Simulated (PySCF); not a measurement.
# triplet CH2N2 at 6 levels

Wanted: a comparison of 6 runs (U-r2SCAN/def2-TZVP, U-revPBE/def2-TZVP, UB3LYP/def2-TZVP, UBLYP/def2-TZVP, UPBE0/def2-TZVP, UCCSD(T)/def2-TZVP) of triplet CH2N2. Input form: a Python script.

Program for the calculation: PySCF 2.14.0.

**1. The system as given**

CH2N2: 5 atoms, total charge 0, spin state triplet. SMILES of the parent species: `N=C=N`. The shape is that of a PBE0-D4/def2-TZVP optimisation. That shape belongs to the parent species and isn't relaxed for this state.

Bond lengths: N1–C2 1.217 Å, C2–N3 1.217 Å, N1–H4 1.010 Å, N3–H5 1.010 Å. Angles: N1–C2–N3 171.2°, C2–N1–H4 119.5°, C2–N3–H5 119.5°.

**2. The energy at U-r2SCAN/def2-TZVP (run 1)**

Contents of calc.py:

```python
from pyscf import gto, dft

mol = gto.M(
    atom='''
N     -2.311154    -0.372465    -0.066122
C     -0.015288    -0.263844    -0.142977
N      2.262607    -0.464646    -0.387337
H     -3.340922     1.176449    -0.495373
H      3.404776    -0.075476     1.091808
''',
    basis='def2-tzvp',
    spin=2,
    unit='bohr',
    verbose=3,
    max_memory=1860,
    charge=0,
)

ks = dft.UKS(mol, xc='r2scan')
ks.conv_tol = 1e-10
ks.grids.level = 5
ks.kernel()
if not ks.converged:
    ks = ks.newton().run(ks.mo_coeff, ks.mo_occ)

energy = ks.e_tot
print('E = %.10f Eh' % energy)
```

Launch:

```console
OMP_NUM_THREADS=1 python calc.py
```

The log of the run:

```text
WARN: HOMO -0.0367558564254297 >= LUMO -0.326949941311121

WARN: HOMO -0.00981644817052203 >= LUMO -0.178373267319593

WARN: HOMO -0.048894930670258 >= LUMO -0.227663880651392

WARN: HOMO -0.0513296788209061 >= LUMO -0.225131170322769

WARN: HOMO -0.0491054934744355 >= LUMO -0.218154997381596

WARN: HOMO -0.048251237613421 >= LUMO -0.217316036754831

WARN: HOMO -0.0488592498511338 >= LUMO -0.217243996122797

WARN: HOMO -0.0486037234757859 >= LUMO -0.217008184641308

WARN: HOMO -0.0485950109024103 >= LUMO -0.216966130862353

WARN: HOMO -0.0486127895322142 >= LUMO -0.216998496725338

WARN: HOMO -0.0486261595708513 >= LUMO -0.217011615458951

WARN: HOMO -0.0485935515301108 >= LUMO -0.216965540895522

WARN: HOMO -0.0486511924807687 >= LUMO -0.216895511829506

WARN: HOMO -0.0485911828115988 >= LUMO -0.216769000651695

WARN: HOMO -0.0486068329577876 >= LUMO -0.216742612223044

WARN: HOMO -0.0486620004341489 >= LUMO -0.216674381883969

WARN: HOMO -0.0487220401720094 >= LUMO -0.216604511999321

WARN: HOMO -0.0487262470133203 >= LUMO -0.21668771983547

WARN: HOMO -0.0485450574427588 >= LUMO -0.216908650459537

WARN: HOMO -0.0485288416111516 >= LUMO -0.216875814334486

WARN: HOMO -0.0484899632980245 >= LUMO -0.216917564726323

WARN: HOMO -0.0484833178299127 >= LUMO -0.216910106276643

WARN: HOMO -0.0484916391171737 >= LUMO -0.216906763158811

WARN: HOMO -0.0484862018260372 >= LUMO -0.216909288064251

WARN: HOMO -0.0484821069348342 >= LUMO -0.21691301653388

WARN: HOMO -0.0484818023744751 >= LUMO -0.216913193421028

converged SCF energy = -148.549311683715  <S^2> = 2.0069456  2S+1 = 3.0046268
E = -148.5493116837 Eh
```

Wall time 1.8 min (1 thread of Arm Neoverse V2, shared host); peak memory 0.6 GiB.

**3. The energy at U-revPBE/def2-TZVP (run 2)**

Contents of run.py:

```python
from pyscf import gto, dft

system = gto.Mole()
system.atom = [
    ('N', (-1.223010, -0.197100, -0.034990)),
    ('C', (-0.008090, -0.139620, -0.075660)),
    ('N', (1.197320, -0.245880, -0.204970)),
    ('H', (-1.767940, 0.622550, -0.262140)),
    ('H', (1.801730, -0.039940, 0.577760)),
]
system.max_memory = 1860
system.verbose = 4
system.basis = 'def2-tzvp'
system.spin = 2
system.charge = 0
system.build()

myscf = dft.UKS(system)
myscf.xc = 'revpbe'
myscf.conv_tol = 1e-10
myscf.grids.level = 5
myscf.kernel()
if not myscf.converged:
    myscf = myscf.newton().run(myscf.mo_coeff, myscf.mo_occ)

etot = myscf.e_tot
print('E(%s) = %.9f' % ('REVPBE', etot))
```

Launch:

```console
OMP_NUM_THREADS=1 python run.py
```

The log of the run:

```text
PySCF version 2.14.0

[... 57 lines left out ...]
[... the frontier-level lines of each cycle are left out ...]
[... 35 lines left out ...]
[... 35 lines left out ...]
[... 35 lines left out ...]
[... 35 lines left out ...]
[... 1 line left out ...]
cycle= 25 E= -148.597600375152  delta_E= -2.24e-09  |g|= 2.04e-05  |ddm|= 0.00201


cycle= 26 E= -148.597600375213  delta_E= -6.08e-11  |g|= 3.65e-06  |ddm|= 0.000998


Extra cycle  E= -148.597600375216  delta_E= -2.84e-12  |g|= 5.13e-06  |ddm|= 3.83e-05
converged SCF energy = -148.597600375216  <S^2> = 2.0032544  2S+1 = 3.0021688
E(REVPBE) = -148.597600375
```

It took 41 s on 1 thread of Arm Neoverse V2, shared host; peak memory 0.55 GiB.

Runs 3 to 5 aren't shown in full; the table further down has their settings and results.

**4. A single-point energy at UCCSD(T)/def2-TZVP (run 6)**

Contents of input.xyz:

```xyz
5
CH2N2
N     -1.223010    -0.197100    -0.034990
C     -0.008090    -0.139620    -0.075660
N      1.197320    -0.245880    -0.204970
H     -1.767940     0.622550    -0.262140
H      1.801730    -0.039940     0.577760
```

Contents of run.py:

```python
from pyscf import gto, scf, cc

mol = gto.Mole()
mol.atom = 'input.xyz'
mol.spin = 2
mol.verbose = 4
mol.max_memory = 1860
mol.basis = 'def2-tzvp'
mol.build()

myscf = scf.UHF(mol)
myscf.conv_tol = 1e-10
myscf.kernel()
if not myscf.converged:
    myscf = myscf.newton().run(myscf.mo_coeff, myscf.mo_occ)

mycc = cc.CCSD(myscf, frozen=3)
mycc.kernel()
e_t = mycc.ccsd_t()
e_tot = mycc.e_tot + e_t
print('Final energy', e_tot)
```

Launch:

```console
OMP_NUM_THREADS=1 python run.py
```

The log of the run:

```text
PySCF version 2.14.0

[... 40 lines left out ...]
WARN: HOMO 0.0934802997941515 >= LUMO -0.309300673592209
[... 5 lines left out ...]
WARN: HOMO -0.153516306783011 >= LUMO -0.164880169440842
[... 110 lines left out ...]
converged SCF energy = -147.759228982913  <S^2> = 2.0219856  2S+1 = 3.0146214
[... 12 lines left out ...]
Init t2, MP2 energy = -0.500664155070822
[... 31 lines left out ...]
UCCSD converged
[... 2 lines left out ...]
Final energy -148.30893312139702
```

Run time: 4.8 min. Hardware: 1 thread of Arm Neoverse V2, shared host; peak memory 4.8 GiB.

**5. Overview of the runs**

```csv
run,level,integration grid,frozen core orbitals,energy (Eh),dipole moment (D) of the reference,HOMO energy (eV),⟨S²⟩,wall time
1,U-r2SCAN/def2-TZVP,5,–,-148.549312,1.04,-1.32,2.007,1.8 min
2,U-revPBE/def2-TZVP,5,–,-148.597600,0.95,-1.12,2.003,41 s
3,UB3LYP/def2-TZVP,5,–,-148.633384,1.06,-2.12,2.005,41 s
4,UBLYP/def2-TZVP,5,–,-148.600658,0.93,-1.10,2.003,33 s
5,UPBE0/def2-TZVP,5,–,-148.455654,1.08,-2.30,2.006,31 s
6,UCCSD(T)/def2-TZVP,–,3,-148.308933,1.07,-5.47,2.022,4.8 min
```

**6. Summary of results**

| quantity | value |
| --- | --- |
| run 6: total energy | -148.30893 Eh |
| run 6: dipole moment (Hartree–Fock density) | 1.07 D |
| run 6: HOMO energy (Hartree–Fock orbitals) (highest over α and β) | -5.47 eV |
| run 6: LUMO energy (Hartree–Fock orbitals) (lowest over α and β) | -0.05 eV |
| run 6: correlation energy (3 core orbitals frozen) | -549.7 mEh |
| run 6: (T) correction | -24.84 mEh |
| run 6: ⟨S²⟩ of the reference determinant | 2.022 |
| run 6: T1 diagnostic | 0.027 |

**Reading.** Over runs 1, 2, 3, 4, 5 the dipole moment (its size) runs from 0.93 D (UBLYP/def2-TZVP) to 1.08 D (UPBE0/def2-TZVP). Totals of different functionals can't be ranked against each other. All runs together took 9 min, the longest 4.8 min.
